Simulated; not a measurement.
System: fcc Au. Method: PBEsol (PAW).

Run with plane-wave cutoff 520 eV, 18×18×18 k mesh, Fermi–Dirac smearing 0.1 eV, perturbation theory, force constants from a 6×6×6 q mesh, scalar-relativistic PAW data made under PBE.

Quasi-harmonic results against temperature at zero pressure (zero-point motion included, B isothermal):

```tsv
T (K)	a (Å)	linear α (10⁻⁶/K)	B (GPa)	C_P (J/K per mol of atoms)	Grüneisen γ
100	4.0903	13.62	169.0	21.96	3.28
200	4.0964	15.84	162.7	24.94	3.31
300	4.1031	17.04	155.9	26.03	3.35
500	4.1182	19.59	140.5	27.70	3.45
800	4.1460	26.13	111.9	31.35	3.70
900	4.1576	29.98	100.2	33.43	3.82
1000	4.1712	35.76	86.8	36.53	3.97
```

The crystal is taken as a harmonic solid at every temperature: melting, phase changes and anharmonicity beyond the change of volume are not seen. The electrons' thermal share is included.
